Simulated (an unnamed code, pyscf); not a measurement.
hydrogen cyanide (HC≡N) + acetylene (HC≡CH) → :C=CH–CH=NH [singlet], an addition across a multiple bond or ene-type step on the singlet surface: C–H broken, C–C, H–N formed. Optimised with ωB97X-D3(BJ)/def2-SVP in PySCF. Wave-function energies: unnamed code, frozen core, RHF or UHF references. In kcal/mol, from the separated reactants.

```csv
level,barrier,reaction energy
M06-2X/def2-TZVP,81.73,+35.75
ωB97M-D3(BJ)/def2-TZVP,81.02,+32.53
CCSD(T)/cc-pV(D+d)Z,83.78,+35.50
CCSDT(Q)/cc-pV(D+d)Z,…,…
CCSD(T)/cc-pV(T+d)Z,83.74,+37.21
CCSD(T)/cc-pV(Q+d)Z,…,+37.08
```

Problem. Fill in the missing entries.

Solution. 
- CCSDT(Q)/cc-pV(D+d)Z, barrier: 83.33
- CCSDT(Q)/cc-pV(D+d)Z, reaction energy: +35.47
- CCSD(T)/cc-pV(Q+d)Z, barrier: 83.35

In cc-pV(D+d)Z, going from CCSD(T) to CCSDT(Q) shifts the barrier by -0.45 and the reaction energy by -0.03 kcal/mol. With HF in the quadruple-zeta basis and the correlation energy extrapolated as X⁻³ from X = 3, 4, CCSD(T) gives 83.00 and +36.98; adding the double-zeta shift gives ΔE‡ = 82.56 and ΔE = +36.95 kcal/mol, without core correlation, relativity or geometry relaxation at these levels. :C=CH–CH=NH [singlet] lies 78.63 kcal/mol over its isomer H₂C=CH–C≡N (electronic energy, ωB97M-D3(BJ)/def2-TZVP). One saddle was located; it need not be the lowest between these sides.
